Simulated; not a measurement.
fcc Pb was calculated with PBEsol (plane waves, PAW).

Run with plane-wave cutoff 520 eV, 22×22×22 k mesh, Fermi–Dirac smearing of a width set by the program, scalar-relativistic PAW data made under PBE.

Computed at the level's own relaxed cell.

Hill averages of the elastic tensor: K = 47.4 GPa, G = 12.4 GPa. Volume 30.018 Å³/atom, mean atomic mass 207.200 u.

Problem. Work out the density, the sound velocities of a polycrystal and the elastic Debye temperature at this level.

Solution. ρ = 1.66054 × 207.200/30.018 = 11.462 g/cm³. v_l = √[(K + 4G/3)/ρ] = 2.362 km/s and v_t = √(G/ρ) = 1.040 km/s. The mean follows from 3/v_m³ = 1/v_l³ + 2/v_t³: v_m = 1.174 km/s. Θ_D = (ħ/k_B) v_m (6π²/V)^(1/3) = 76.38 K Å s/km × 1.174 × 1.2542 Å⁻¹ = 112 K, counting all atoms of the cell.

The program is an electronic-structure code.
